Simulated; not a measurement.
Molecule: C₅H₁₂O, net charge 0, singlet state. SMILES: CC(CCO)C
Geometry: optimised at B3LYP-D3(BJ)/def2-TZVP.

Wanted: enthalpy of formation at 298 K, in kcal/mol. Terms: spin-orbit terms left out; open shells spin-unrestricted; non-relativistic; no dispersion term unless named. First-principles rows: single points at B3LYP-D3(BJ) geometries, with unscaled harmonic terms from B3LYP/6-31G* at its own minima, enthalpies of formation by atomisation with measured atoms.

| species | coefficient | E at B3LYP/STO-3G, Eh | E at PBE0/def2-TZVPD, Eh | H(298 K) - E, kcal/mol |
|---|---|---|---|---|
| CC(C)CCO | +1 | -269.56175 | -272.75685 | 109.78 |
| C atom | -5 | -37.35240 | -37.80543 | - |
| H atom | -12 | -0.46753 | -0.50104 | - |
| O atom | -1 | -74.03486 | -75.01925 | - |

The atoms take no thermal term, since their enthalpies of formation at 0 K are used: the result is the sum of coefficient times E, plus the molecule's thermal term, plus number times (enthalpy of formation minus H(298) - H(0)) over the atoms. Measured values of the atoms (G2/97 table in ASE), kcal/mol:

| atom | number | enthalpy of formation of the gas at 0 K | H(298) - H(0) of the element's standard state |
|---|---|---|---|
| C | 5 | 169.98 | 0.25 |
| H | 12 | 51.63 | 1.01 |
| O | 1 | 58.99 | 1.04 |

Measured values: CRC Handbook, as tabulated in the package chemicals; they hold spin-orbit and core effects, anharmonicity and other conformers. For CC(C)CCO (enthalpy of formation at 298 K) the tabulated value and CCSD(T)/CBS(cc-pVTZ,cc-pVQZ) part by 3.4 kcal/mol: another conformer or state, missing terms or a fault of the table's entry are possible.  Value to compare with, the measured value: -71.9 kcal/mol. 1 Eh = 627.5095 kcal/mol.

### Question
Work the quantity out at each level, and compare with the measured value.

### Answer

- B3LYP/STO-3G: the sum of coefficient times E is -3.15453 Eh, or -1979.50 kcal/mol; the thermal terms add 109.78; the atoms' measured terms add 1514.04. Result: -355.7 kcal/mol. Its error against the measured value is -283.8 kcal/mol.
- PBE0/def2-TZVPD: the sum of coefficient times E is -2.69797 Eh, or -1693.00 kcal/mol; the thermal terms add 109.78; the atoms' measured terms add 1514.04. Result: -69.2 kcal/mol. Its error against the measured value is 2.7 kcal/mol.
